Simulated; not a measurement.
A run for the program: R-CCSD(T)/aug-cc-pVTZ on CH2O (SMILES C=O).

Input:
```yaml
crystal:
  periodic: [false, false, false]
  atoms:
    - {symbol: C, position_ang: [0.39168889, -0.27633508, -0.19057550]}
    - {symbol: O, position_ang: [0.82725571, 0.51951869, 0.59446591]}
    - {symbol: H, position_ang: [-0.25214035, -1.11790492, 0.12813184]}
    - {symbol: H, position_ang: [0.61155921, -0.20924052, -1.27282901]}
basis:
  gaussian:
    orbitals: aug-cc-pVTZ
magnetization: {spin_polarized: false}
correlation: {method: ccsd_t, electrons: outside_noble_gas}
scf: {lower_state_search: off}
```

Question: Give the final energy of this run.

Answer: -114.3427 hartree (reference determinant -113.9142, T1 diagnostic 0.015).

Question: How many basis functions does it have, and what does it roughly cost on one machine?

Answer: 138 functions; around 17 core-seconds (rough).
